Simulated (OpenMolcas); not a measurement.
**One shape, several levels: HCl (hydrogen chloride)**

Aim: a comparison of 6 runs (B2PLYP/6-31G, M06-2X/6-31G, PBE0/6-31G, SVWN5/6-31G, UPBE/6-31G, ACPF/6-31G) of HCl (hydrogen chloride). 

Program for the calculation: OpenMolcas 26.06.

**1. Starting point**

The species is HCl (2 atoms), meant as a singlet with charge 0. SMILES: `Cl`. The Cl1–H2 distance was set to 2.558 Å, away from the relaxed value.

**2. A single-point energy at B2PLYP/6-31G (run 1)**

File job.input:

```
&GATEWAY
 BasLib
 $CurrDir
 BasisSet
 Cl.6-31G....
 Cl1 1.638015 -0.535505 0.842408 angstrom
 End of Basis
 BasisSet
 H.6-31G....
 H2 -0.546000 0.178500 -0.280800 angstrom
 End of Basis

&SEWARD
 GridInput
 Grid=UltraFine
 End of Grid

&SCF
 KSDFT
 B2PLYP_SCF
 Thresholds
 1e-10 1e-07 1e-07 1e-05
 PrOrbitals
 1 1

&MBPT2
 Frozen
 5
```

The basis set 6-31G is read from a file made from the Basis Set Exchange's data (not shown).

Launch:

```sh
export MOLCAS_MEM=1860
pymolcas job.input > job.log
```

The log of the run:

```text
--- Start Module: gateway ---
[...]
--- Stop Module: gateway /rc=_RC_ALL_IS_WELL_ ---
[...]
      Basis functions           15
[...]
--- Start Module: scf ---
[...]
       Convergence after  11 Iterations
[...]
::    Total KS-DFT energy                            -460.4002927077
[...]
      Total spin, S                                     0.0000000000
[...]
      Total electronic charge=   18.000000
      Total            charge=   -0.000000
[...]
      Dipole Moment (debye):
      Origin of the operator (angstrom)=    1.5768   -0.5155    0.8109
                   X= -2.2210E+00               Y=  7.2610E-01               Z= -1.1422E+00           Total=  2.6009E+00
      Quadrupole Moment (debye*angstrom):
[...]
--- Stop Module: scf /rc=_RC_ALL_IS_WELL_ ---
[...]
--- Start Module: mbpt2 ---
[...]
 ###    WARNING: MP2 implementation intended for RHF references only         ###
 ###############################################################################
MBPT2 WARNING: Reference function according to RunFile:KS-DFT
I'll assume you know what you're doing and continue
WARNING!
Default frozen orbitals as non valence orbitals is overwritten by user input.
Default values:   5
[...]
       Reference weight ( Cref**2 )         =        0.81880
::    Total MBPT2 energy                             -460.5306683410
[...]
      Total MBPT2 calculations                           0.03      0.04
--- Stop Module: mbpt2 /rc=_RC_ALL_IS_WELL_ ---
[...]
```

Run time: 2.3 s. Hardware: 1 thread of Arm Neoverse V2, shared host; peak memory 0.37 GiB.

**3. A single-point energy at M06-2X/6-31G (run 2)**

File job.inp:

```
* ClH Kohn-Sham DFT

&gateway
  baslib=$CurrDir
  basisset
  Cl.6-31G....
  Cl1 1.638015 -0.535505 0.842408 angstrom
  End of Basis
  basisset
  H.6-31G....
  H2 -0.546000 0.178500 -0.280800 angstrom
  End of Basis

&seward
  gridinput
  Grid=UltraFine
  End of Grid

&scf
  ksdft=M062X
  thresholds=1e-10 1e-07 1e-07 1e-05
  prorbitals=1 1
```

The basis set 6-31G is read from a file made from the Basis Set Exchange's data (not shown).

Launch:

```sh
export MOLCAS_MEM=1860
pymolcas job.inp > job.log
```

The log of the run:

```text
--- Start Module: gateway ---
[...]
--- Stop Module: gateway /rc=_RC_ALL_IS_WELL_ ---
--- Start Module: seward ---
[...]
      Basis functions           15
--- Stop Module: seward /rc=_RC_ALL_IS_WELL_ ---
--- Start Module: scf ---
[...]
       Convergence after  12 Iterations
[...]
::    Total KS-DFT energy                            -460.5769190125
[...]
      Total spin, S                                     0.0000000000
[...]
      Total electronic charge=   18.000000
      Total            charge=   -0.000000
[...]
      Dipole Moment (debye):
      Origin of the operator (angstrom)=    1.5768   -0.5155    0.8109
                   X= -2.3253E+00               Y=  7.6018E-01               Z= -1.1958E+00           Total=  2.7230E+00
      Quadrupole Moment (debye*angstrom):
[...]
--- Stop Module: scf /rc=_RC_ALL_IS_WELL_ ---
[...]
```

Run time: 2.6 s. Hardware: 1 thread of Arm Neoverse V2, shared host; peak memory 0.37 GiB.

**4. A single-point energy at PBE0/6-31G (run 3)**

File job.inp:

```
* ClH Kohn-Sham DFT
>>> EXPORT MOLCAS_PRINT=2

&GATEWAY
 BasLib = $CurrDir
 BasisSet
 Cl.6-31G....
 Cl1 1.638015 -0.535505 0.842408 angstrom
 End of Basis
 BasisSet
 H.6-31G....
 H2 -0.546000 0.178500 -0.280800 angstrom
 End of Basis

&SEWARD
 GridInput
 Grid=UltraFine
 End of Grid

&SCF
 KSDFT = PBE0
 Thresholds = 1e-10 1e-07 1e-07 1e-05
 PrOrbitals = 1 1
```

The basis set 6-31G is read from a file made from the Basis Set Exchange's data (not shown).

Launch:

```sh
export MOLCAS_MEM=1860
pymolcas job.inp > job.log
```

The log of the run:

```text
--- Start Module: gateway ---
[...]
--- Stop Module: gateway /rc=_RC_ALL_IS_WELL_ ---
--- Start Module: seward ---
[...]
      Basis functions           15
--- Stop Module: seward /rc=_RC_ALL_IS_WELL_ ---
--- Start Module: scf ---
[...]
       Convergence after  12 Iterations
[...]
::    Total KS-DFT energy                            -460.4536818961
[...]
      Total spin, S                                     0.0000000000
[...]
      Total electronic charge=   18.000000
      Total            charge=   -0.000000
[...]
      Dipole Moment (debye):
      Origin of the operator (angstrom)=    1.5768   -0.5155    0.8109
                   X= -2.1522E+00               Y=  7.0362E-01               Z= -1.1069E+00           Total=  2.5204E+00
      Quadrupole Moment (debye*angstrom):
[...]
--- Stop Module: scf /rc=_RC_ALL_IS_WELL_ ---
[...]
```

It took 2.3 s on 1 thread of Arm Neoverse V2, shared host; peak memory 0.37 GiB.

Runs 4 to 5 aren't shown in full; the table further down has their settings and results.

**5. A single-point energy at ACPF/6-31G (run 6)**

File job.inp:

```
>>> EXPORT MOLCAS_PRINT=2

&gateway
 baslib
 $CurrDir
 basisset
 Cl.6-31G....
 Cl1 1.638015 -0.535505 0.842408 angstrom
 End of Basis
 basisset
 H.6-31G....
 H2 -0.546000 0.178500 -0.280800 angstrom
 End of Basis

&seward

&scf
 thresholds
 1e-10 1e-07 1e-07 1e-05
 prorbitals
 1 1

&motra
 frozen
 5

&guga
 electrons
 8
 spin
 1
 inactive
 4
 active
 0
 ciall
 1

&cpf
 acpf
```

The basis set 6-31G is read from a file made from the Basis Set Exchange's data (not shown).

Launch:

```sh
export MOLCAS_MEM=1860
pymolcas job.inp > job.log
```

The log of the run:

```text
--- Start Module: gateway ---
[...]
--- Stop Module: gateway /rc=_RC_ALL_IS_WELL_ ---
[...]
      Basis functions           15
[...]
       Convergence after  11 Iterations
[...]
::    Total SCF energy                               -459.8575883610
[...]
      Total spin, S                                     0.0000000000
[...]
      *** WARNING: Default frozen orbitals is overwritten by user input.
      *** Default values:   5
[...]
--- Start Module: guga ---
[...]
--- Stop Module: guga /rc=_RC_ALL_IS_WELL_ ---
--- Start Module: cpf ---
[...]
      Active orbitals                            0       0
[...]
      Spin quantum number                      0.0
[...]
     FINAL ACPF ENERGY        -460.01364032
     FINAL CORRELATION ENERGY   -0.15605196  REFERENCE ENERGY    -459.85758836
[...]
      Title:  ACPF natural orbitals
[...]
      Total electronic charge=   18.000000
      Total            charge=   -0.000000
[...]
      Dipole Moment (debye):
      Origin of the operator (angstrom)=    1.5768   -0.5155    0.8109
                   X=  1.0914E+00               Y= -3.5682E-01               Z=  5.6132E-01           Total=  1.2781E+00
      Quadrupole Moment (debye*angstrom):
[...]
--- Stop Module: cpf /rc=_RC_ALL_IS_WELL_ ---
[...]
```

It took 1.4 s on 1 thread of Arm Neoverse V2, shared host; peak memory 0.37 GiB.

**6. Overview of the runs**

| run | level | frozen core orbitals | scramble | energy (Eh) | dipole moment (D) of the reference | HOMO energy (eV) | LUMO energy (eV) | wall time |
| --- | --- | --- | --- | --- | --- | --- | --- | --- |
| 1 | B2PLYP/6-31G | 5 | – | -460.435494 | 2.60 | -10.17 | -5.05 | 2.3 s |
| 2 | M06-2X/6-31G | – | – | -460.576919 | 2.72 | -10.18 | -5.32 | 2.6 s |
| 3 | PBE0/6-31G | – | – | -460.453682 | 2.52 | -8.84 | -6.18 | 2.3 s |
| 4 | SVWN5/6-31G | – | – | -459.117543 | 2.52 | -7.32 | -6.86 | 2.1 s |
| 5 | UPBE/6-31G | – | 0.25 | -460.440821 | 1.95 | -7.23 | -6.84 | 5.1 s |
| 6 | ACPF/6-31G | 5 | – | -460.013640 | 3.09 | -11.51 | -3.15 | 1.4 s |

**7. What came out**

| quantity | value |
| --- | --- |
| run 6: total energy | -460.01364 Eh |
| run 6: dipole moment (mean-field density) | 3.09 D |
| run 6: HOMO energy (Hartree–Fock orbitals) | -11.51 eV |
| run 6: LUMO energy (Hartree–Fock orbitals) | -3.15 eV |
| run 6: HOMO–LUMO gap (Hartree–Fock orbitals) | 8.36 eV |
| run 6: correlation energy (5 core orbitals frozen) | -156.1 mEh |

In words: Over runs 1, 2, 3, 4, 5 the dipole moment (its size) runs from 1.95 D (UPBE/6-31G) to 2.72 D (M06-2X/6-31G). Over runs 1, 2, 3, 4, 5 the HOMO–LUMO gap runs from 0.40 eV (UPBE/6-31G) to 5.12 eV (B2PLYP/6-31G). A double hybrid's value is that of its SCF part. For B2PLYP the log adds the whole second-order term; the table takes 0.27 of it, as the functional is defined. Totals of different functionals can't be ranked against each other. In runs 1, 2, 3, 4, 6 a closed-shell determinant meets a far-stretched bond, which it describes badly. Spin contamination of the reference: run 5 ⟨S²⟩ = 0.61. Where it is this large, the reference is a mixture of spin states, and values that rest on it are in doubt. All runs together took 16 s, the longest 5.1 s.
